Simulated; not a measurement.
We consider hcp Be, described by LDA (plane waves, PAW).

Run with plane-wave cutoff 520 eV, 30×30×18 k mesh (along the axes of the cell as run), Fermi–Dirac smearing of the program's default width, scalar-relativistic PAW data made under PBE.

Computed at the level's own relaxed cell.

Hill averages of the elastic tensor: K = 131.5 GPa, G = 171.4 GPa. Volume 7.549 Å³/atom, mean atomic mass 9.012 u.

Q: Work out the density, the sound velocities of a polycrystal and the elastic Debye temperature, and Pugh's ratio at this level.

A: ρ = 1.66054 × 9.012/7.549 = 1.982 g/cm³. v_l = √[(K + 4G/3)/ρ] = 13.478 km/s and v_t = √(G/ρ) = 9.299 km/s. The mean follows from 3/v_m³ = 1/v_l³ + 2/v_t³: v_m = 10.119 km/s. Θ_D = (ħ/k_B) v_m (6π²/V)^(1/3) = 76.38 K Å s/km × 10.119 × 1.9870 Å⁻¹ = 1536 K, counting all atoms of the cell. K/G = 0.77, to be set beside Pugh's rough bound of 1.75 between brittle and ductile metals.

The program is a code for electronic structure.
